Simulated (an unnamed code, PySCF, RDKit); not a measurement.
Dimer: H2O (SMILES O) (first 3 atoms) with CH4O (SMILES CO); geometry from B3LYP-D3(BJ)/def2-TZVP.
(charge 0, multiplicity 1):
```csv
atom,x (Å),y (Å),z (Å)
O,-0.1137,0.0485,-0.3098
H,0.6602,-0.1621,-0.8404
H,0.0978,-0.2565,0.5888
C,0.2217,0.7587,3.0488
O,0.3546,-0.5306,2.4459
H,-0.7659,1.1899,2.8655
H,0.9703,1.3973,2.5849
H,0.4095,0.7150,4.1250
H,-0.3114,-1.1200,2.8145
```

Interaction energies are E(AB) − E(A) − E(B) at the monomers' geometry in the complex; basis-set methods are counterpoise corrected. Rows marked so take none.

Frozen-core correlation. CBS: X⁻³ extrapolation of the correlation energy, Hartree–Fock from the larger set. Rows in 3-21G, 6-31G* carry no dispersion term and start afresh at each structure (6-31G* with six Cartesian d functions).

The values were computed with the unnamed code with Gaussian orbitals; PySCF for 3-21G rows, 6-31G* rows, the dispersion terms; RDKit for the force fields. Each number belongs to the level named beside it.

```tsv
level	interaction energy (kcal/mol)
MMFF94	-5.44
HF/aug-cc-pVQZ	-3.73
PBE/def2-TZVPPD	-5.31
B3LYP/3-21G (no counterpoise)	(withheld)
B3LYP/6-31G* (no counterpoise)	(withheld)
B3LYP-D3(BJ)/def2-TZVPPD	-5.89
PBE0/def2-TZVPPD	-5.34
CAM-B3LYP/def2-TZVPPD	-5.70
MP2/CBS(aug-cc-pVTZ, aug-cc-pVQZ) + ΔCCSD(T)/aug-cc-pVTZ	-5.78
```

Q: What belongs in the gaps?

A: 
- B3LYP/3-21G (no counterpoise), interaction energy (kcal/mol): -12.15
- B3LYP/6-31G* (no counterpoise), interaction energy (kcal/mol): -7.37
